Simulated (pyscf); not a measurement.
Structures and frequencies: ωB97X-D3(BJ)/def2-SVP in PySCF.

**Question.** For the elementary gas-phase step HO–PH–O–GaH₂ (SMILES OP[O][GaH2]) + H₂ (SMILES [H][H]) -> HO–PH–OH (SMILES OPO) + GaH₃ (SMILES [GaH3]) (singlet surface; Ga–O, H–H broken, H–O, Ga–H formed), what barrier and reaction energy does ωB97M-D3(BJ)/def2-TZVP give, measured from the separated reactants?

**Answer.** ΔE‡ = 1.18 eV, ΔE = +0.81 eV. Zero-point energy shifts the barrier by +0.10 eV. It is a four-centre exchange, with an imaginary mode of 1341i cm⁻¹. On the reactant side the descent ends in a loose adduct of H₂ with HO–PH–O–GaH₂ (the short Ga–P and Ga–O contacts there are within the latter molecule), 0.07 eV under the separated species and 1.33 eV under the saddle at ωB97X-D3(BJ)/def2-TZVP. On the product side the descent ends in an adduct with a Ga–O contact (not fully relaxed), 0.65 eV under the separated species and 0.91 eV under the saddle at ωB97X-D3(BJ)/def2-TZVP. What is counted as broken (Ga–O) persists as a longer contact in the product adduct; parting that adduct is a step of its own. At the saddle there is also a short Ga–H contact that neither side keeps. HO–PH–O–GaH₂ is closed into a four-membered ring by a dative contact from the OH oxygen to Ga, which also brings Ga and P close across the ring. One saddle was located; it need not be the lowest between these sides. Elements up to Kr have no core potential and no relativistic terms here.
